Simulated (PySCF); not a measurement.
# Building multiplets from coupling constants

Atom-mapped SMILES (the numbers label the heavy atoms): `[cH:1]1[cH:2][n:3][o:4][cH:5]1` (H(Xn): hydrogen on atom n).

- spin–spin couplings from B3LYP/pcJ-1
- geometry: PBE0-D3(BJ)/def2-SVP
- σ from GIAO-KT3/pcSseg-2
- program: PySCF 2.14
- isolated molecule, one computed conformer, non-relativistic Hamiltonian

Scale: 13C (σ = 181.31 ppm) and 1H (σ = 31.35 ppm) against TMS (reference shieldings calculated alike).

Spectrometer: 400 MHz for 1H. First-order analysis; couplings under 1 Hz (under 4 Hz in carbon signals) are ignored, and nearly equal couplings are merged; the smaller ones broaden or split the lines further.

Question: What pattern does C1 show in the proton-coupled 13C spectrum?

Answer: A doublet of doublets of doublets at δ 100.8: 193.7 Hz to H(C1) (1 × 1H, 1 bond away), 14.8 Hz to H(C5) (1 × 1H, 2 bonds away), 11.1 Hz to H(C2) (1 × 1H, 2 bonds away). Lines in Hz from the centre (relative intensity): +109.8 (1), +98.7 (1), +95.0 (1), +83.9 (1), -83.9 (1), -95.0 (1), -98.7 (1), -109.8 (1). The outer lines are 219.6 Hz apart, the sum of the couplings kept, or 2.183 ppm at this field.

Question: What pattern does H(C1) show (1H)?

Answer: A triplet at δ 6.34: 1.9 Hz to H(C2) and H(C5) (2 × 1H, 3 bonds away). Lines in Hz from the centre (relative intensity): +1.9 (1), +0.0 (2), -1.9 (1). The outer lines are 3.8 Hz apart, the sum of the couplings kept, or 0.009 ppm at this field.

Question: What pattern does H(C5) show (1H)?

Answer: A doublet at δ 8.45: 1.9 Hz to H(C1) (1 × 1H, 3 bonds away). Lines in Hz from the centre (relative intensity): +0.9 (1), -0.9 (1). The outer lines are 1.9 Hz apart, the sum of the couplings kept, or 0.005 ppm at this field.

Question: What pattern does H(C2) show (1H)?

Answer: A doublet at δ 8.07: 2.0 Hz to H(C1) (1 × 1H, 3 bonds away). Lines in Hz from the centre (relative intensity): +1.0 (1), -1.0 (1). The outer lines are 2.0 Hz apart, the sum of the couplings kept, or 0.005 ppm at this field.

Unscaled 3J(H,H) at this level run about 10 % above measured values.

Wall time of the runs with 8 atoms in the input: B3LYP/pcJ-1 indirect spin-spin coupling, 14 s; KT3/pcSseg-2 NMR shielding, 20 s. They ran on one thread (processor not recorded). The times give a sense of scale, and aren't a controlled comparison.
